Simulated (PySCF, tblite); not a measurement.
# C₂H₅OP: protonation, NMR shifts

What do calculations give for the protonation, NMR shifts of C₂H₅OP (`COC=P`)?

Programs: tblite 0.8.0 and PySCF 2.14.0, with routines of our own; each step states its level. All values are computed. Atoms count from 0.

### Step 1. The starting structure

9 atoms, charge 0, multiplicity 1; geometry from: start built from the parent or by distance geometry.

### Step 2. Optimising the geometry with GFN2-xTB

What the job is given:

```
{"job": {"kind": "relax", "xc": "GFN2-xTB", "basis": "xTB"}, "charge": 0, "multiplicity": 1}
C     -1.100800    -0.271400    -0.199800
O     -0.390600     0.929000     0.122300
C      0.978800     0.891000     0.310900
P      2.055200    -0.372000     0.154600
H     -2.176100     0.006200    -0.257000
H     -1.023700    -1.020000     0.583000
H     -0.793600    -0.644700    -1.176800
H      1.331800     1.915800     0.568300
H      1.146100    -1.421900    -0.155800
```

The run is started by

```sh
$ OMP_NUM_THREADS=1 python redox_run.py task.json out
```

One launch serves the whole session: the jobs run in the order shown.

What it wrote:

```text
step      E/eV     max force
  0    -363.57254    1.682
  1    -363.62490    0.629
  2    -363.64409    0.456
  3    -363.67123    0.295
  4    -363.67459    0.146
  5    -363.67664    0.082
  6    -363.67730    0.079
  7    -363.67792    0.067
  8    -363.67815    0.056
  9    -363.67837    0.055
 10    -363.67861    0.075
 11    -363.67883    0.062
 12    -363.67893    0.027
 13    -363.67897    0.020
 14    -363.67899    0.017
 15    -363.67901    0.016
 16    -363.67903    0.013
 17    -363.67904    0.006
```

Step by step:

```
step  energy from step 0 (eV)  largest force (eV/Å)
   0                   0.0000                1.6824
   1                  -0.0524                0.6294
   2                  -0.0716                0.4557
   3                  -0.0987                0.2952
   4                  -0.1021                0.1462
   5                  -0.1041                0.0819
   6                  -0.1048                0.0786
   7                  -0.1054                0.0668
   8                  -0.1056                0.0561
   9                  -0.1058                0.0547
  10                  -0.1061                0.0754
  11                  -0.1063                0.0624
  12                  -0.1064                0.0266
  13                  -0.1064                0.0203
  14                  -0.1064                0.0167
  15                  -0.1065                0.0156
  16                  -0.1065                0.0128
  17                  -0.1065                0.0057
```

Close pairs (by a distance rule), those that changed most:

```
 bond  before (Å)  after (Å)  change (Å)
O1–C2       1.383      1.341      -0.042
C2–H7       1.114      1.086      -0.028
P3–H8       1.423      1.397      -0.026
C0–O1       1.431      1.406      -0.026
C0–H4       1.112      1.089      -0.023
C2–P3       1.667      1.681      +0.014
C0–H5       1.086      1.096      +0.010
C0–H6       1.090      1.096      +0.006
```

The next job starts from the end point, and lists it.

### Step 3. Infrared spectrum with GFN2-xTB

What the job is given:

```
{"job": {"kind": "ir", "xc": "GFN2-xTB", "basis": "xTB"}, "charge": 0, "multiplicity": 1}
C     -1.108038    -0.242257    -0.193701
O     -0.408291     0.930495     0.140043
C      0.922521     0.867504     0.289921
P      2.051222    -0.372539     0.168130
H     -2.157077     0.040860    -0.260181
H     -0.982808    -1.009394     0.578540
H     -0.772745    -0.640710    -1.157784
H      1.302754     1.852252     0.544236
H      1.179586    -1.414223    -0.159562
```

What it wrote:

```text
mode    cm-1     km/mol
  1     201.7      0.12
  2     245.9      2.05
  3     265.2      1.32
  4     490.1     14.46
  5     514.1     13.61
  6     827.6     35.45
  7     839.8      6.75
  8     951.3      6.79
  9    1038.2     13.84
 10    1117.1      2.60
 11    1142.1      2.16
 12    1237.2    162.47
 13    1364.9    249.52
 14    1401.5     60.00
 15    1458.8      9.26
 16    1471.4     20.18
 17    2258.3    203.40
 18    2922.9     29.11
 19    2935.7     11.76
 20    3022.0      9.67
 21    3031.4     11.13
ZPE 171.888  H(298)-E 187.743  G(298)-E 98.513 kJ/mol  S 299.28 J/(mol K)
```

Which atoms move in the most intense modes:

```
cm⁻¹  km/mol                               atoms
 490    14.5                    H8 51 %, C2 31 %
 828    35.5  P3 27 %, O1 21 %, H8 20 %, C2 18 %
1237   162.5           H7 43 %, O1 31 %, C2 17 %
1365   249.5                    C2 41 %, H7 32 %
1402    60.0  H4 28 %, H6 23 %, H5 23 %, C2 11 %
1471    20.2                    H5 43 %, H6 42 %
2258   203.4                             H8 97 %
2923    29.1                    H6 47 %, H5 44 %
```

### Step 4. Optimising the geometry at PBE0-D3(BJ)/def2-SVP

The job, as its differences from that of step 3:

```diff
@@ -1,2 +1,2 @@
-{"job": {"kind": "ir", "xc": "GFN2-xTB", "basis": "xTB"}, "charge": 0, "multiplicity": 1}
+{"job": {"xc": "PBE0", "basis": "def2-SVP", "d3": "d3bj", "grid": 1, "kind": "geom"}, "charge": 0, "multiplicity": 1}
 C     -1.108038    -0.242257    -0.193701
```

What it wrote:

```text
step   0  E = -495.22425384  max force = 0.018699
step   1  E = -495.22518744  max force = 0.003258
step   2  E = -495.22522829  max force = 0.000396
step   3  E = -495.22522583  max force = 0.000597
step   4  E = -495.22522800  max force = 0.000460
step   5  E = -495.22522822  max force = 0.000055
optimisation converged
```

Run time: 19 s. Hardware: 1 thread of Intel Xeon at 2.70GHz, shared host.

The steps of the relaxation:

```
step  energy from step 0 (eV)  largest force component (eV/Å)
   0                   0.0000                          0.9615
   1                  -0.0254                          0.1675
   2                  -0.0265                          0.0204
   3                  -0.0264                          0.0307
   4                  -0.0265                          0.0237
   5                  -0.0265                          0.0028
```

Distances of close pairs at the start and the end, largest changes first:

```
 bond  before (Å)  after (Å)  change (Å)
P3–H8       1.397      1.431      +0.034
C2–P3       1.681      1.696      +0.015
O1–C2       1.341      1.327      -0.014
C2–H7       1.086      1.099      +0.013
C0–H4       1.089      1.097      +0.008
C0–H5       1.096      1.103      +0.008
C0–H6       1.096      1.103      +0.007
C0–O1       1.406      1.405      -0.000
```

The next job starts from the end point, and lists it.

```
                         at the end point                 value
  point group (found at 0.08 Å tolerance)                    Cs
rotational constants (GHz, main isotopes)  15.782, 3.654, 3.024
                        dipole moment (D)                  2.17
```

### Step 5. Harmonic vibrations (C2H5OP): PBE0-D3(BJ)/def2-SVP

What the job is given:

```
{"job": {"xc": "PBE0", "basis": "def2-SVP", "d3": "d3bj", "grid": 2, "kind": "hessian"}, "charge": 0, "multiplicity": 1}
C     -1.111486    -0.217189    -0.211742
O     -0.380693     0.941376     0.102350
C      0.930559     0.854331     0.286421
P      2.055165    -0.414611     0.230514
H     -2.159226     0.091627    -0.309589
H     -1.019511    -0.972842     0.586773
H     -0.764007    -0.660132    -1.160489
H      1.328937     1.849821     0.525268
H      1.146684    -1.471034    -0.097766
```

What it wrote:

```text
coarse grid: 7984 points
cycle   1  E = -495.1311088016  dE =  3.532e-01  |g| = 3.865e-01  |ddm| = 2.956e+00
cycle   2  E = -495.0982150962  dE =  3.289e-02  |g| = 5.757e-01  |ddm| = 7.114e-01
cycle   3  E = -495.1583908444  dE = -6.018e-02  |g| = 8.842e-02  |ddm| = 4.508e-01
cycle   4  E = -495.1598519856  dE = -1.461e-03  |g| = 4.571e-02  |ddm| = 1.545e-01
cycle   5  E = -495.1604687023  dE = -6.167e-04  |g| = 1.250e-02  |ddm| = 6.249e-02
cycle   6  E = -495.1605154201  dE = -4.672e-05  |g| = 1.922e-03  |ddm| = 1.595e-02
cycle   7  E = -495.1605165639  dE = -1.144e-06  |g| = 4.281e-04  |ddm| = 2.984e-03
final grid: 72416 points
cycle   8  E = -495.2252041410  dE = -1.754e-05  |g| = 8.642e-03  |ddm| = 2.377e-02
cycle   9  E = -495.2251862681  dE =  1.787e-05  |g| = 1.258e-02  |ddm| = 1.496e-02
cycle  10  E = -495.2252197199  dE = -3.345e-05  |g| = 1.130e-03  |ddm| = 9.408e-03
cycle  11  E = -495.2252200519  dE = -3.320e-07  |g| = 2.609e-04  |ddm| = 1.214e-03
cycle  12  E = -495.2252200639  dE = -1.197e-08  |g| = 1.456e-04  |ddm| = 4.000e-04
cycle  13  E = -495.2252200697  dE = -5.829e-09  |g| = 2.791e-05  |ddm| = 1.928e-04
cycle  14  E = -495.2252200699  dE = -2.429e-10  |g| = 3.431e-06  |ddm| = 3.709e-05
cycle  15  E = -495.2252200699  dE = -3.865e-12  |g| = 6.058e-07  |ddm| = 6.053e-06
converged SCF energy = -495.2252200699

mode    cm-1
  1     230.1
  2     272.9
  3     275.2
  4     531.8
  5     571.2
  6     793.1
  7     927.4
  8     980.7
  9    1049.6
 10    1172.4
 11    1199.5
 12    1347.6
 13    1423.8
 14    1458.2
 15    1470.8
 16    1499.2
 17    2399.2
 18    3036.1
 19    3125.0
 20    3174.6
 21    3192.2
ZPE 180.222  H(298)-E 195.566  G(298)-E 107.303 kJ/mol  S 296.04 J/(mol K)
```

Run time: 2.1 min. Hardware: 1 thread of Intel Xeon at 2.70GHz, shared host; peak memory 1.3 GiB.

Zero-point energy 180.22 kJ/mol (xTB gave 171.89).

### Step 6. Single point (C₂H₅OP): wB97X-D3(BJ)/def2-TZVP

Geometry: PBE0-D3(BJ)/def2-SVP.

The job, as its differences from that of step 5:

```diff
@@ -1,2 +1,2 @@
-{"job": {"xc": "PBE0", "basis": "def2-SVP", "d3": "d3bj", "grid": 2, "kind": "hessian"}, "charge": 0, "multiplicity": 1}
+{"job": {"kind": "sp", "xc": "wB97X", "basis": "def2-TZVP", "d3": "d3bj", "grid": 2}, "charge": 0, "multiplicity": 1}
 C     -1.111486    -0.217189    -0.211742
```

What it wrote:

```text
coarse grid: 7984 points
cycle   1  E = -495.8384278268  dE =  4.460e-01  |g| = 4.776e-01  |ddm| = 2.141e+00
cycle   2  E = -495.8485029326  dE = -1.008e-02  |g| = 4.826e-01  |ddm| = 4.791e-01
cycle   3  E = -495.8879010670  dE = -3.940e-02  |g| = 5.010e-02  |ddm| = 2.150e-01
cycle   4  E = -495.8884598440  dE = -5.588e-04  |g| = 2.366e-02  |ddm| = 5.373e-02
cycle   5  E = -495.8886147928  dE = -1.549e-04  |g| = 1.002e-02  |ddm| = 2.611e-02
cycle   6  E = -495.8886444072  dE = -2.961e-05  |g| = 2.501e-03  |ddm| = 1.148e-02
cycle   7  E = -495.8886480280  dE = -3.621e-06  |g| = 1.247e-03  |ddm| = 4.417e-03
final grid: 72416 points
cycle   8  E = -495.8866718417  dE = -3.355e-05  |g| = 4.755e-03  |ddm| = 2.702e-02
cycle   9  E = -495.8866723834  dE = -5.417e-07  |g| = 4.804e-03  |ddm| = 5.179e-03
cycle  10  E = -495.8866761700  dE = -3.787e-06  |g| = 4.824e-04  |ddm| = 2.086e-03
cycle  11  E = -495.8866762475  dE = -7.749e-08  |g| = 2.480e-04  |ddm| = 7.077e-04
cycle  12  E = -495.8866762769  dE = -2.941e-08  |g| = 1.103e-04  |ddm| = 3.290e-04
cycle  13  E = -495.8866762838  dE = -6.878e-09  |g| = 4.102e-05  |ddm| = 1.905e-04
converged SCF energy = -495.8866762838
```

It took 9.2 s on 1 thread of Intel Xeon at 2.70GHz, shared host.

### Step 7. Relaxing the molecule with GFN2-xTB

This step treats C2H6OP+, `COC=[PH2+]`.

What the job is given:

```
{"job": {"kind": "relax", "xc": "GFN2-xTB", "basis": "xTB"}, "charge": 1, "multiplicity": 1}
C     -1.095200    -0.223300    -0.217000
O     -0.391400     0.950000     0.079300
C      0.948000     0.846700     0.289600
P      2.052700    -0.400000     0.209900
H     -2.162500     0.087800    -0.298300
H     -1.030500    -0.974600     0.578000
H     -0.763600    -0.654300    -1.171500
H      1.340400     1.858800     0.530300
H      1.155700    -1.477900    -0.099000
H      2.554000    -0.461300    -1.067900
```

What it wrote:

```text
step      E/eV     max force
  0    -364.49675    5.987
  1    -364.97431    1.614
  2    -365.03312    0.878
  3    -365.07848    0.565
  4    -365.09571    0.518
  5    -365.12165    0.360
  6    -365.13464    0.383
  7    -365.15253    0.444
  8    -365.17261    0.539
  9    -365.19099    0.409
 10    -365.20256    0.321
 11    -365.21438    0.303
 12    -365.22676    0.356
 13    -365.24130    0.399
 14    -365.25696    0.423
 15    -365.27345    0.407
 16    -365.28743    0.322
 17    -365.30101    0.337
 18    -365.32009    0.338
 19    -365.34572    0.374
 20    -365.36055    0.454
 21    -365.35809    0.462
 22    -365.38260    0.313
 23    -365.39323    0.213
 24    -365.40207    0.142
 25    -365.40450    0.131
 26    -365.40739    0.152
 27    -365.40911    0.137
 28    -365.41101    0.080
 29    -365.41155    0.077
 30    -365.41225    0.116
 31    -365.41321    0.141
 32    -365.41447    0.127
 33    -365.41568    0.108
 34    -365.41663    0.096
 35    -365.41734    0.075
 36    -365.41798    0.083
 37    -365.41858    0.063
 38    -365.41899    0.058
 39    -365.41923    0.044
 40    -365.41945    0.054
 41    -365.41971    0.064
 42    -365.42004    0.060
 43    -365.42039    0.050
 44    -365.42071    0.043
 45    -365.42098    0.050
 46    -365.42119    0.047
 47    -365.42133    0.033
 48    -365.42144    0.023
 49    -365.42152    0.028
 50    -365.42158    0.028
 51    -365.42165    0.023
 52    -365.42172    0.030
 53    -365.42183    0.034
 54    -365.42204    0.049
 55    -365.42241    0.072
 56    -365.42291    0.072
 57    -365.42334    0.057
 58    -365.42368    0.053
 59    -365.42391    0.057
 60    -365.42415    0.050
 61    -365.42444    0.050
 62    -365.42483    0.060
 63    -365.42525    0.054
 64    -365.42551    0.029
 65    -365.42556    0.023
 66    -365.42561    0.021
 67    -365.42564    0.015
 68    -365.42566    0.006
```

Relaxation path: (not every step is listed)

```
step  energy from step 0 (eV)  largest force (eV/Å)
   0                   0.0000                5.9872
   1                  -0.4776                1.6135
   2                  -0.5364                0.8777
   3                  -0.5817                0.5655
   4                  -0.5990                0.5179
   5                  -0.6249                0.3604
   6                  -0.6379                0.3834
   7                  -0.6558                0.4442
   8                  -0.6759                0.5394
  13                  -0.7446                0.3991
  18                  -0.8233                0.3382
  23                  -0.8965                0.2132
  28                  -0.9143                0.0800
  33                  -0.9189                0.1083
  38                  -0.9222                0.0575
  43                  -0.9236                0.0503
  48                  -0.9247                0.0234
  53                  -0.9251                0.0337
  58                  -0.9269                0.0525
  63                  -0.9285                0.0536
  64                  -0.9288                0.0288
  65                  -0.9288                0.0230
  66                  -0.9289                0.0215
  67                  -0.9289                0.0152
  68                  -0.9289                0.0059
```

Close pairs (by a distance rule), those that changed most:

```
 bond  before (Å)  after (Å)  change (Å)
C2–P3       1.668      1.762      +0.095
O1–C2       1.360      1.267      -0.092
P3–H8       1.436      1.391      -0.045
C0–H4       1.115      1.090      -0.025
C2–H7       1.112      1.093      -0.018
C0–O1       1.400      1.417      +0.017
P3–H9       1.374      1.386      +0.012
C0–H6       1.099      1.095      -0.004
```

The next job starts from the end point, and lists it.

### Step 8. Harmonic vibrations with GFN2-xTB

What the job is given:

```
{"job": {"kind": "ir", "xc": "GFN2-xTB", "basis": "xTB"}, "charge": 1, "multiplicity": 1}
C     -1.197377    -0.217861    -0.126506
O     -0.370562     0.928956    -0.035069
C      0.890825     0.830909     0.038743
P      1.842307    -0.635282     0.264661
H     -2.226786     0.129638    -0.039468
H     -0.969328    -0.921862     0.681373
H     -1.064571    -0.714628    -1.092973
H      1.374159     1.803908     0.162547
H      1.298536    -1.453079    -0.720623
H      3.030381    -0.198667    -0.299238
```

What it wrote:

```text
mode    cm-1     km/mol
  1     144.5      2.47
  2     193.5      2.27
  3     299.1     15.98
  4     382.0     34.49
  5     516.1      2.54
  6     562.2    199.37
  7     730.8     22.07
  8     817.7     59.66
  9     876.3      8.96
 10     954.9     34.32
 11    1004.5     39.80
 12    1083.0      1.39
 13    1108.5      0.12
 14    1264.9      1.57
 15    1370.2     49.73
 16    1397.8      3.55
 17    1416.7     40.03
 18    1455.0    349.10
 19    2297.3      5.41
 20    2398.8      7.42
 21    2949.3      3.67
 22    2950.1     45.30
 23    2959.5      4.01
 24    3038.8     21.16
ZPE 192.429  H(298)-E 209.625  G(298)-E 117.789 kJ/mol  S 308.02 J/(mol K)
```

Which atoms move in the most intense modes:

```
cm⁻¹  km/mol                               atoms
 382    34.5  C2 29 %, O1 24 %, H9 22 %, H8 16 %
 562   199.4  H8 40 %, H7 17 %, P3 15 %, H9 14 %
 818    59.7  C2 30 %, H7 27 %, H8 19 %, H9 15 %
1004    39.8                    H9 41 %, H8 37 %
1370    49.7  H5 33 %, H6 31 %, H4 18 %, C0 10 %
1417    40.0           H4 52 %, H6 22 %, H5 20 %
1455   349.1                    C2 52 %, O1 37 %
2950    45.3                             H7 85 %
```

### Step 9. Optimising the geometry at PBE0-D3(BJ)/def2-SVP

This step treats C2H6OP+, `COC=[PH2+]`.

The job, as its differences from that of step 8:

```diff
@@ -1,2 +1,2 @@
-{"job": {"kind": "ir", "xc": "GFN2-xTB", "basis": "xTB"}, "charge": 1, "multiplicity": 1}
+{"job": {"xc": "PBE0", "basis": "def2-SVP", "d3": "d3bj", "grid": 1, "kind": "geom"}, "charge": 1, "multiplicity": 1}
 C     -1.197377    -0.217861    -0.126506
```

What it wrote:

```text
step   0  E = -495.54916290  max force = 0.013339
step   1  E = -495.55083139  max force = 0.002279
step   2  E = -495.55088783  max force = 0.000364
step   3  E = -495.55089019  max force = 0.000238
optimisation converged
```

Wall time 17 s (1 thread of Intel Xeon at 2.70GHz, shared host).

The steps of the relaxation:

```
step  energy from step 0 (eV)  largest force component (eV/Å)
   0                   0.0000                          0.6859
   1                  -0.0454                          0.1172
   2                  -0.0469                          0.0187
   3                  -0.0470                          0.0122
```

Close pairs (by a distance rule), those that changed most:

```
 bond  before (Å)  after (Å)  change (Å)
P3–H9       1.386      1.416      +0.031
P3–H8       1.391      1.419      +0.028
C0–O1       1.417      1.444      +0.028
C2–P3       1.762      1.783      +0.021
C2–H7       1.093      1.103      +0.009
O1–C2       1.267      1.260      -0.007
C0–H5       1.096      1.101      +0.005
C0–H6       1.095      1.100      +0.005
```

The end geometry stands in the next job.

```
                         at the end point                 value
  point group (found at 0.08 Å tolerance)                    C1
rotational constants (GHz, main isotopes)  14.030, 3.592, 2.962
```

### Step 10. Harmonic vibrations (C₂H₆OP+, COC=[PH2+]): PBE0-D3(BJ)/def2-SVP

What the job is given:

```
{"job": {"xc": "PBE0", "basis": "def2-SVP", "d3": "d3bj", "grid": 2, "kind": "hessian"}, "charge": 1, "multiplicity": 1}
C     -1.227783    -0.208011    -0.153693
O     -0.345221     0.929454    -0.039154
C      0.905051     0.818650     0.070794
P      1.861989    -0.667005     0.307923
H     -2.241726     0.196799    -0.078819
H     -1.024211    -0.906254     0.672449
H     -1.072664    -0.680299    -1.134542
H      1.408329     1.793105     0.187388
H      1.299642    -1.516113    -0.680017
H      3.048545    -0.209389    -0.315380
```

What it wrote:

```text
coarse grid: 8608 points
cycle   1  E = -495.4450642322  dE =  6.418e-01  |g| = 4.204e-01  |ddm| = 2.973e+00
cycle   2  E = -495.3788078341  dE =  6.626e-02  |g| = 7.268e-01  |ddm| = 8.338e-01
cycle   3  E = -495.4845003775  dE = -1.057e-01  |g| = 8.786e-02  |ddm| = 5.087e-01
cycle   4  E = -495.4856773731  dE = -1.177e-03  |g| = 4.156e-02  |ddm| = 1.040e-01
cycle   5  E = -495.4861322755  dE = -4.549e-04  |g| = 1.147e-02  |ddm| = 5.596e-02
cycle   6  E = -495.4861732776  dE = -4.100e-05  |g| = 1.999e-03  |ddm| = 1.536e-02
cycle   7  E = -495.4861743452  dE = -1.068e-06  |g| = 4.428e-04  |ddm| = 2.126e-03
final grid: 77784 points
cycle   8  E = -495.5508885274  dE = -7.983e-06  |g| = 9.493e-03  |ddm| = 2.117e-02
cycle   9  E = -495.5508610806  dE =  2.745e-05  |g| = 1.544e-02  |ddm| = 1.532e-02
cycle  10  E = -495.5509056528  dE = -4.457e-05  |g| = 1.760e-03  |ddm| = 9.782e-03
cycle  11  E = -495.5509064341  dE = -7.813e-07  |g| = 1.905e-04  |ddm| = 1.807e-03
cycle  12  E = -495.5509064435  dE = -9.358e-09  |g| = 1.102e-04  |ddm| = 3.391e-04
cycle  13  E = -495.5509064470  dE = -3.519e-09  |g| = 1.816e-05  |ddm| = 1.198e-04
cycle  14  E = -495.5509064471  dE = -8.231e-11  |g| = 2.510e-06  |ddm| = 2.125e-05
converged SCF energy = -495.5509064471

mode    cm-1
  1     139.5
  2     197.7
  3     280.0
  4     408.3
  5     500.4
  6     556.5
  7     717.7
  8     883.0
  9     929.2
 10     959.6
 11    1098.1
 12    1156.9
 13    1186.7
 14    1396.4
 15    1424.0
 16    1438.4
 17    1466.8
 18    1631.6
 19    2464.5
 20    2503.3
 21    3069.5
 22    3160.3
 23    3190.7
 24    3246.0
ZPE 203.395  H(298)-E 220.477  G(298)-E 128.649 kJ/mol  S 307.99 J/(mol K)
```

It took 2.4 min on 1 thread of Intel Xeon at 2.70GHz, shared host; peak memory 1.3 GiB.

Zero-point energy 203.40 kJ/mol (xTB gave 192.43).

(Continued in part 2 of 3.)
